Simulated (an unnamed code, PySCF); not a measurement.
Bond length: M06-2X/6-311+G** against CCSD(T) for 6 species with B–H bonds (Å; each level at its own relaxed geometries; PySCF for M06-2X/6-311+G**; the unnamed code for the rest; where no basis is named, def2-TZVP; correlated levels with the program's default frozen cores; DFT functionals carry a dispersion term only where D3 is named; B3LYP without a tag has the VWN-RPA local term).

```tsv
species	quantity	M06-2X/6-311+G**
BH2(OH), singlet	mean B–H bond	1.191
[HBNH2]+, singlet	mean B–H bond	1.168
[BH2]+, singlet	mean B–H bond	1.178
[BHF]+, singlet	mean B–H bond	1.176
iminoborane, singlet	mean B–H bond	1.166
BH3, singlet	mean B–H bond	1.188
```

Task: In which direction, and by how much, should these M06-2X/6-311+G** values differ from CCSD(T)?

Result: Over these rows M06-2X/6-311+G** lies above CCSD(T) in 1 and below it in 5. Mean signed difference -0.004 Å (median -0.005), mean absolute 0.005 Å. Range: -0.007 (iminoborane, singlet) to +0.001 ([BH2]+, singlet); nearest: [BH2]+, singlet. Mean absolute difference of the other levels: B3LYP/6-31G* 0.001, MP2 0.004. Closest to frozen-core CCSD(T)/def2-TZVP on these rows: B3LYP/6-31G* (levels within 20 % of the best count alike); MP2 shares the basis and frozen core of the reference.

| species | quantity | M06-2X/6-311+G** | B3LYP/6-31G* | MP2 | CCSD(T) | M06-2X/6-311+G** − CCSD(T) |
|---|---|---|---|---|---|---|
| BH2(OH), singlet | mean B–H bond | 1.191 | 1.198 | 1.194 | 1.197 | -0.006 |
| [HBNH2]+, singlet | mean B–H bond | 1.168 | 1.173 | 1.170 | 1.174 | -0.005 |
| [BH2]+, singlet | mean B–H bond | 1.178 | 1.178 | 1.173 | 1.177 | +0.001 |
| [BHF]+, singlet | mean B–H bond | 1.176 | 1.180 | 1.176 | 1.179 | -0.003 |
| iminoborane, singlet | mean B–H bond | 1.166 | 1.172 | 1.169 | 1.173 | -0.007 |
| BH3, singlet | mean B–H bond | 1.188 | 1.194 | 1.189 | 1.193 | -0.005 |

CCSD(T) is a level with limits of its own, so these are differences from it and not errors. How the rows were picked: each rests on the lowest structure that CCSD(T) found for a species, here main-group singlets alone whose bonds of this kind lie within 0.06 Å of each other, and only if it has the bonds drawn (isomer and cluster sets apart). 6 such values of this class stand on points that pass the checks (modes over 15 cm⁻¹, clear bonding, no singlet with degenerate open orbitals and, where defined, T1 under 0.022 for singlets or 0.03 for open shells and <S²> within 0.1 of the pure value); d metals and atoms beyond krypton are not taken. For 6 of them M06-2X/6-311+G** reaches like points (same bonds, angles within 12°, torsions within 30°, angle sums at three-coordinate atoms within 8°) that pass too. All of them are shown. Differences are taken before rounding.
